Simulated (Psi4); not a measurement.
# CCSD/cc-pVDZ run of C4H6 (1-butyne)

Aim: the energy change on altering one bond length of C4H6 (1-butyne) at CCSD/cc-pVDZ, from 2 runs. 

The results are computed with Psi4 1.11.

## (1) The structure to begin with

C4H6 has 10 atoms, charge 0, and is taken as a singlet. As SMILES, `C#CCC`. Geometry: relaxed at PBE0-D4/def2-TZVP.

Bond lengths: C1–C2 1.201 Å, C2–C3 1.453 Å, C3–C4 1.526 Å, C1–H5 1.064 Å, C3–H6 1.095 Å, C3–H7 1.095 Å, C4–H8 1.092 Å, C4–H9 1.091 Å, C4–H10 1.091 Å. Some angles: C1–C2–C3 178.8°, C2–C3–C4 112.8°, C2–C1–H5 179.7°, C2–C3–H6 108.8°, C2–C3–H7 108.8°, C4–C3–H6 110.0°, C4–C3–H7 110.0°, C3–C4–H8 110.4°, C3–C4–H9 110.8°, C3–C4–H10 110.8°.

## (2) A single-point energy at CCSD/cc-pVDZ

c4h6.xyz reads:

```xyz
10
C4H6
C     -0.710750     1.680210    -1.381330
C     -0.058400     0.889370    -0.756470
C      0.705410    -0.079680     0.011620
C     -0.176980    -0.989860     0.861700
H     -1.283760     2.383410    -1.937480
H      1.308110    -0.680710    -0.677310
H      1.415170     0.455960     0.650710
H      0.435830    -1.700320     1.420050
H     -0.763300    -0.406590     1.573470
H     -0.871330    -1.551790     0.235040
```

c4h6.py reads:

```python
import psi4

psi4.set_memory('1600 MB')
psi4.set_num_threads(1)
psi4.set_output_file('c4h6.out', False)

with open('c4h6.xyz') as f:
    atoms = ''.join(f.readlines()[2:])
mol = psi4.geometry('0 1\n' + atoms + 'symmetry c1')

options = {'basis': 'cc-pVDZ', 'reference': 'rhf', 'puream': True, 'e_convergence': 1e-09, 'd_convergence': 1e-08, 'scf_type': 'pk', 'num_frozen_docc': 4}
psi4.set_options(options)

energy_value, wavefunction = psi4.energy('ccsd', return_wfn=True)
print(f'total energy {energy_value:.8f} hartree = {energy_value * 27.211386:.5f} eV')
```

The run is started by

```sh
$ python c4h6.py
```

c4h6.out:

```text
[...]
  Running in c1 symmetry.
[...]
  Nuclear repulsion =  103.209979251937085
[...]
  Multiplicity = 1
[...]
  Nalpha       = 15
  Nbeta        = 15
[...]
    Number of basis functions: 86
[...]
   @RHF iter   1:  -154.81800741009658   -8.27024e-01   4.20019e-03 DIIS/ADIIS
[...]
   @RHF iter  12:  -154.91152112059905   -3.01839e-11   9.40197e-09 DIIS
[...]
    Orbital Energies [Eh]
    ---------------------
    Doubly Occupied:
       1A    -11.255495     2A    -11.233367     3A    -11.231265
       4A    -11.222895     5A     -1.081502     6A     -0.992941
       7A     -0.874339     8A     -0.712328     9A     -0.639539
      10A     -0.626524    11A     -0.551293    12A     -0.521931
      13A     -0.511475    14A     -0.380128    15A     -0.379182
[...]
  @RHF Final Energy:  -154.91152112059905
   => Energetics <=
    Nuclear Repulsion Energy =            103.2099792519370851
    One-Electron Energy =                -411.8145923310430589
    Two-Electron Energy =                 153.6930919585069546
    Total Energy =                       -154.9115211205990477
[...]
 Multipole Moments:
 ------------------------------------------------------------------------------------
     Multipole            Electronic (a.u.)      Nuclear  (a.u.)        Total (a.u.)
 ------------------------------------------------------------------------------------
 L = 1.  Multiply by 2.5417464519 to convert [e a0] to [Debye]
 Dipole X            :         -0.3850102            0.5010480            0.1160378
 Dipole Y            :          2.9205963           -3.1222669           -0.2016707
 Dipole Z            :         -2.4687949            2.6319592            0.1631643
 Magnitude           :                                                    0.2841803
[...]
      * MP2 total energy                      = -155.449948011812012
[...]
      * CCSD total energy                     = -155.491856023271055
```

On the terminal:

```text
total energy -155.49185602 hartree = -4231.14891 eV
```

Run time: 20 s. Hardware: 1 thread of Intel Xeon Platinum 8488C (Sapphire Rapids), shared host; peak memory 0.58 GiB.

## (3) The distorted shape

job.inp reads:

```
memory 1.6 GB

molecule m {
  C     -2.26960643     4.24925328    -3.45448361
  C     -1.03684359     2.75478227    -2.27366934
  C      0.40654812     0.92354317    -0.82218960
  C     -1.26092732    -0.79644775     0.78422878
  H     -3.35243840     5.57810869    -4.50545479
  H      1.54548605    -0.21223892    -2.12407862
  H      1.74780013     1.93575607     0.38551547
  H      0.82359934    -3.21313912     2.68350558
  H     -2.36891154     0.30577280     2.12927915
  H     -2.57305865    -1.85834155    -0.39998699
  units bohr
  symmetry c1
  no_reorient
  no_com
}

set {
  basis cc-pVDZ
  puream true
  e_convergence 1e-09
  d_convergence 1e-08
  scf_type pk
  num_frozen_docc 4
}

E, wfn = energy("ccsd", return_wfn=True)
print_variables()
```

The run is started by

```sh
$ psi4 -n 1 job.inp job.out
```

job.out:

```text
[...]
  Running in c1 symmetry.
[...]
  Nuclear repulsion =  101.001368576224081
[...]
  Multiplicity = 1
[...]
  Nalpha       = 15
  Nbeta        = 15
[...]
    Number of basis functions: 86
[...]
   @RHF iter   1:  -154.63908800140911   -9.99303e-01   4.43711e-03 ADIIS/DIIS
[...]
   @RHF iter  13:  -154.77013209263066   -6.19593e-12   5.58428e-09 DIIS
[...]
    Orbital Energies [Eh]
    ---------------------
    Doubly Occupied:
       1A    -11.310061     2A    -11.271848     3A    -11.247891
       4A    -11.238577     5A     -1.094142     6A     -1.000868
       7A     -0.867830     8A     -0.725231     9A     -0.645447
      10A     -0.639772    11A     -0.564135    12A     -0.533279
      13A     -0.404676    14A     -0.392396    15A     -0.371607
[...]
  @RHF Final Energy:  -154.77013209263066
   => Energetics <=
    Nuclear Repulsion Energy =            101.0013685762240812
    One-Electron Energy =                -406.9274766178222080
    Two-Electron Energy =                 151.1559759489674661
    Total Energy =                       -154.7701320926306607
[...]
 Multipole Moments:
 ------------------------------------------------------------------------------------
     Multipole            Electronic (a.u.)      Nuclear  (a.u.)        Total (a.u.)
 ------------------------------------------------------------------------------------
 L = 1.  Multiply by 2.5417464519 to convert [e a0] to [Debye]
 Dipole X            :         28.9349900          -29.1424984           -0.2075084
 Dipole Y            :        -45.0078626           45.3227038            0.3148412
 Dipole Z            :         36.1751899          -36.4279028           -0.2527129
 Magnitude           :                                                    0.4539257
[...]
      * MP2 total energy                      = -155.320261827449485
[...]
      * CCSD total energy                     = -155.371032268613277
[...]
```

Wall time 22 s (1 thread of Intel Xeon Platinum 8488C (Sapphire Rapids), shared host); peak memory 0.58 GiB.

## (4) What came out

Level: CCSD/cc-pVDZ, 4 core orbitals frozen.

```
                                                         quantity          value
                                        first shape: total energy  -155.49186 Eh
                 first shape: HOMO energy (Hartree–Fock orbitals)      -10.32 eV
                 first shape: LUMO energy (Hartree–Fock orbitals)        4.78 eV
               first shape: HOMO–LUMO gap (Hartree–Fock orbitals)       15.10 eV
         first shape: correlation energy (4 core orbitals frozen)     -580.3 mEh
                                       first shape: T1 diagnostic          0.010
                                    distorted shape: total energy  -155.37103 Eh
             distorted shape: HOMO energy (Hartree–Fock orbitals)      -10.11 eV
             distorted shape: LUMO energy (Hartree–Fock orbitals)        2.04 eV
           distorted shape: HOMO–LUMO gap (Hartree–Fock orbitals)       12.15 eV
     distorted shape: correlation energy (4 core orbitals frozen)     -600.9 mEh
                                   distorted shape: T1 diagnostic          0.017
energy change with the C4–H8 bond stretched from 1.092 to 1.965 Å       3.288 eV
```

In words: With the C4–H8 bond stretched from 1.092 to 1.965 Å the energy rises by 3.29 eV (76 kcal/mol). The first shape isn't relaxed at this level, so the change isn't measured from a minimum. A restricted reference can't describe the breaking bond well at this length.
